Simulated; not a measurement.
## Volume per atom (Å³) in related cells

A. Yb (fcc, Fm-3m)
B. Lu (hcp, P6₃/mmc)

Plane-wave PAW calculations with the program, its PAW set soft_1. Each column's cells are at rest at that level. The structures are the rest points that the relaxations reached, not proven lowest.

```
system    PBE
------  -----
A       35.78
B       29.18
```

With PBE the value of A exceeds that of B by 6.6 Å³.
